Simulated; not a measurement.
Input (CCSD(T)/aug-cc-pVDZ):

Input:
```yaml
crystal:
  periodic: [false, false, false]
  atoms:
    - {symbol: O, position_ang: [-0.00000000, -0.00000000, -0.55280743]}
    - {symbol: O, position_ang: [0.00000000, 0.00000000, 0.55280743]}
basis:
  gaussian:
    orbitals: aug-cc-pVDZ
total_charge: 1
magnetization: {spin_polarized: true, initial_magnetization: 1}
correlation: {method: ccsd_t, electrons: outside_noble_gas}
output: {forces: true}
```

Output:

```
Functional definition: HF
integrals: 0.02 GiB planned
442 factors; integrals over basis functions are off by at most 1.1e-3 eV
mean field: 0.07 GiB planned
mean field evaluation 1: about -4059.2328 eV, gradient 1.0e1 eV
mean field evaluation 2: about -4059.2346 eV, gradient 1.0e1 eV
mean field evaluation 4: about -4059.6988 eV, gradient 6.6e-1 eV
mean field evaluation 8: about -4059.7018 eV, gradient 1.7e-4 eV
mean field evaluation 16: about -4059.7018 eV, gradient 9.4e-6 eV
mean field evaluation 32: about -4059.7018 eV, gradient 3.3e-2 eV
mean field evaluation 64: about -4059.7018 eV, gradient 2.0e-6 eV
mean field evaluation 96: about -4059.8792 eV, gradient 1.4e-1 eV
mean field evaluation 128: about -4059.6993 eV, gradient 6.0e-2 eV
mean field -4059.88017239 eV, -149.1978444499 hartree, gradient 2.2e-6 eV, S^2 1.072426; 6 other end points of the search recorded, 0 dependent functions left out
determinant -4059.88017239 eV, -149.1978444499 hartree, with singles and doubles -4069.90888581 eV, -149.5663928704 hartree
determinant -4059.70177790 eV, -149.1912885731 hartree, with singles and doubles -4069.92038813 eV, -149.5668155727 hartree
determinant -4059.88017239 eV, -149.1978444499 hartree, with singles and doubles -4069.91941672 eV, -149.5667798741 hartree
determinant -4059.70177790 eV, -149.1912885731 hartree, with singles and doubles -4069.92202543 eV, -149.5668757422 hartree
2 core orbitals not correlated
reference -4059.70177790 eV, -149.1912885731 hartree; 6, 5 occupied and 38, 39 virtual orbitals, 442 factors
densities: 0.15 GiB planned
second order -10.36825293 eV of doubles, -0.00000000 eV of singles
coupled cluster: 0.13 GiB planned
cycle   1  -10.22025412 eV  change   -6.6e-6 eV  update   1.4e-6
cycle   2  -10.22025355 eV  change    5.7e-7 eV  update   7.5e-7
coupled cluster: 0.13 GiB planned
perturbative correction -0.38669743 eV, -0.0142108684 hartree
the calculation of the forces begins
Total energy: -4070.30872888 eV, -149.5810868320 hartree
Atom 0 at    -0.000000    -0.000000    -0.552807 Å, force    -0.000000     0.000000    -2.964157 eV/Å
Atom 1 at     0.000000     0.000000     0.552807 Å, force     0.000000    -0.000000     2.964157 eV/Å
Dipole moment:     0.000000    -0.000000     0.000000 e Å
```
